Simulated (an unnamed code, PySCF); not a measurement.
Process, species as SMILES: C1C[N]1 → [CH]1CN1

Property: isomerisation energy (enthalpy at 298 K), in kcal/mol. Set-up: six Cartesian d functions in 6-31G* and its kin unless marked 5d; no dispersion term unless named; no spin-orbit coupling; LANL2DZ all-electron up to Ne; open shells spin-unrestricted; frozen cores in correlated levels; non-relativistic. CBS(X,Y): correlation extrapolated as X^-3; Hartree-Fock from the larger set. [CCSD(T)-MP2]/basis is that difference in the basis named. Ab initio and DFT rows: single points at B3LYP-D3(BJ) geometries (unnamed code), with unscaled harmonic terms from B3LYP/6-31G* (unnamed code) at its own minima.

Coupled cluster (unnamed code) is a level with limits of its own, used here on species with T1 under 0.025 (0.045 for open shells) and stable references: RI-MP2/CBS(cc-pVTZ,cc-pVQZ)+[CCSD(T)-MP2]/cc-pVTZ.

Value to compare with, RI-MP2/CBS(cc-pVTZ,cc-pVQZ)+[CCSD(T)-MP2]/cc-pVTZ (unnamed code): 11.0 kcal/mol.

```
level               program  isomerisation energy (enthalpy at 298 K) (kcal/mol)  difference
------------------  -------  ---------------------------------------------------  ----------
PBE/STO-3G          unnamed                                                 30.8        19.8
PBE/LANL2DZ         unnamed                                                 14.4         3.4
BLYP/6-31G*         unnamed                                                 14.7         3.7
BP86/6-31G* (5d)      PySCF                                                 13.6         2.6
B3LYP/6-31+G*       unnamed                                                 14.7         3.7
B3PW91/6-31G* (5d)    PySCF                                                 14.4         3.4
PBE/def2-TZVPD      unnamed                                                 10.3        -0.7
B3LYP/def2-TZVPD    unnamed                                                 11.8         0.8
```

Among the 6 habitual levels, PBE/STO-3G lies farthest from RI-MP2/CBS(cc-pVTZ,cc-pVQZ)+[CCSD(T)-MP2]/cc-pVTZ (unnamed code) (19.8 kcal/mol) and BP86/6-31G* (5d) nearest (2.6); 6 of 6 lie above it, and their mean absolute difference is 6.1 kcal/mol, the median 3.5. One case shows no general order.

The levels are drawn from those run, B3LYP/6-31G* more often than the rest, none by its result; left out are runs that failed, that the program found above a lower state of the same kind, or whose <S^2> lies over 0.5 above the pure value.
